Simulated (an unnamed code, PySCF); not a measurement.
Molecule: C6H12Cl, net charge 0, doublet state. It need not be the lowest isomer of its formula. SMILES: [CH2]CCC[C@H](C)Cl
Structure (B3LYP-D3(BJ)/def2-TZVP (unnamed code) minimum search):
```
C
H 1 1.0940
H 1 1.0965 2 106.52
C 1 1.5195 2 108.79 3 -114.73
H 4 1.0897 1 110.15 2 -173.91
C 4 1.5157 5 110.49 1 125.99
H 6 1.0890 4 111.22 5 56.72
H 6 1.0907 7 108.47 4 -121.98
H 6 1.0930 7 108.50 8 -117.57
C 1 1.5239 2 110.22 3 118.40
H 10 1.0921 1 109.44 2 63.51
H 10 1.0946 11 106.52 1 -118.29
C 10 1.5300 11 109.30 12 -117.88
H 13 1.0967 10 109.96 11 -179.56
H 13 1.1035 14 104.72 10 -116.16
C 13 1.4839 14 109.91 15 -117.97
H 16 1.0812 13 121.04 14 36.89
H 16 1.0821 17 117.89 13 -172.19
Cl 4 1.8306 5 103.77 1 -117.67
```
Charge 0, spin multiplicity 2.


Property: enthalpy of formation at 298 K (from the atomisation energy, B3LYP-D3(BJ)/def2-TZVP harmonic zero-point and thermal terms from PySCF, and the atoms' enthalpies of formation in the G2/97 table; no spin-orbit terms, and no core term in the frozen-core levels), in kcal/mol. Correlated levels leave the core frozen unless marked. Open shells are spin-unrestricted. No spin-orbit coupling. No relativistic terms. The coupled-cluster limit lacks core correlation, which all-electron functionals hold. Basis-set limits of correlation are two-point, X^-3; Hartree-Fock from the larger set. The bracket is a focal-point correction in the basis named.

```csv
level,program,enthalpy of formation at 298 K (kcal/mol),minus last row
HF/cc-pV(Q+d)Z,unnamed code,426.2,426.0
SVWN5/def2-TZVPD,unnamed code,-241.2,-241.4
PBE-D3(BJ)/def2-TZVPD,unnamed code + dftd3,-36.6,-36.8
PBE-D4/def2-TZVPD,unnamed code + dftd4,-35.8,-36.0
B97M-V/def2-TZVPD,unnamed code,-1.9,-2.1
PBE0-D4/def2-TZVPD,unnamed code + dftd4,-16.8,-17.0
PBE0/def2-TZVPD,unnamed code,-8.6,-8.8
BHLYP-D4/def2-TZVPD,unnamed code + dftd4,38.2,38.0
CAM-B3LYP/def2-TZVPD,unnamed code,1.8,1.6
wB97X-V/def2-TZVPD,unnamed code,-1.4,-1.6
B2GP-PLYP-D3(BJ)/def2-TZVPD,unnamed code + dftd3,19.7,19.5
B2GP-PLYP/def2-TZVPD,unnamed code,25.5,25.3
B2PLYP-D3(BJ)/def2-TZVPD,unnamed code + dftd3,15.9,15.7
B2PLYP/def2-TZVPD,unnamed code,23.9,23.7
PBE-QIDH/def2-TZVPD,unnamed code,3.9,3.7
MP2/STO-3G,unnamed code,-51.4,-51.6
RI-MP2/cc-pV(T+d)Z,unnamed code,21.2,21.0
SCS-MP2/6-31G,unnamed code,231.3,231.1
CCSD(T)/cc-pV(D+d)Z,unnamed code,118.4,118.2
"RI-MP2/CBS(cc-pV(T+d)Z,cc-pV(Q+d)Z)+[CCSD(T)-MP2]/cc-pV(D+d)Z",unnamed code,-1.3,-1.5
"RI-MP2/CBS(cc-pV(T+d)Z,cc-pV(Q+d)Z)+[CCSD(T)-MP2]/cc-pV(T+d)Z",unnamed code,0.2,0.0
```
